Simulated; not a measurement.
Input: A basis named .json is the Basis Set Exchange file of that set.

Input:
```yaml
crystal:
  periodic: [false, false, false]
  atoms:
    - {symbol: S, position_ang: [0.10491123, -0.00079548, 0.04460729]}
    - {symbol: H, position_ang: [-0.32425306, 0.99411402, -0.77358955]}
    - {symbol: H, position_ang: [-0.34497428, -0.99733403, -0.76036906]}
    - {symbol: H, position_ang: [-1.00935239, 0.01594770, 0.82024201]}
basis:
  gaussian:
    orbitals: cc-pV_D+d_Z.json
total_charge: 1
magnetization: {spin_polarized: false}
correlation: {method: ccsdt_q, electrons: outside_noble_gas}
```

Predict the final energy.

-399.15923 Eh (CCSDT(Q)/cc-pV(D+d)Z). The basis has 38 functions.
